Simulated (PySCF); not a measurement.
Molecule: SMILES C[BH2-][PH3+], CH8BP.

Structure with atom numbers: `[CH3:1][BH2-:2][PH3+:3]`. Hydrogens are named by the atom that carries them.

Spin–spin couplings on one PBE0-D3(BJ)/def2-SVP geometry, PySCF 2.14.0 with density-fitted response routines, gas phase, non-relativistic, equivalent pairs averaged (spin–dipole term only in couplings to heteroatoms); isotopes ³¹P, ¹H, ¹³C, ¹¹B; basis pcJ-1.

Q: How do the couplings (Hz) change with the functional? Times are CPU seconds on shared hosts with different chips, so compare them loosely; the GGAs took longer than the global hybrids here, which isn't the general rule, and the cause wasn't traced.

A: 
| functional | functions | ¹J(P3,H(P3)) | ¹J(C1,H(C1)) | ¹J(B2,H(B2)) | ¹J(C1,B2) | ¹J(B2,P3) | ²J(P3,H(B2)) | ²J(H(C1),H(C1)) | core-s |
| --- | --- | --- | --- | --- | --- | --- | --- | --- | --- |
| HF | 165 | 459.5 | 148.7 | 122.9 | 75.5 | 56.0 | -31.3 | -29.3 | 7.7 |
| LDA | 165 | 258.1 | 96.5 | 85.5 | 35.2 | -28.0 | 11.8 | -9.1 | 12 |
| PBE | 165 | 283.9 | 114.8 | 104.9 | 46.6 | -1.6 | 4.7 | -13.0 | 17 |
| KT2 | 165 | 340.4 | 120.2 | 109.3 | 37.2 | -29.9 | 6.1 | -17.7 | 16 |
| B3LYP | 165 | 328.1 | 125.3 | 113.4 | 53.0 | 4.9 | 9.3 | -14.6 | 8.3 |
| PBE0 | 165 | 313.6 | 118.0 | 105.9 | 50.4 | 6.0 | -2.0 | -15.1 | 14 |
| B97-2 | 165 | 327.7 | 112.9 | 108.1 | 53.6 | 34.6 | 1.8 | -12.9 | 14 |
| BHandHLYP | 165 | 370.8 | 134.0 | 118.5 | 60.2 | 20.6 | 2.6 | -17.8 | 16 |
| CAM-B3LYP | 165 | 324.8 | 122.5 | 109.6 | 51.9 | 1.4 | 6.3 | -14.8 | 19 |

Hardware for the timed runs behind this: one thread of Arm Neoverse V1 or Intel Xeon Platinum 8259CL (where recorded). Some machines were shared with other jobs.
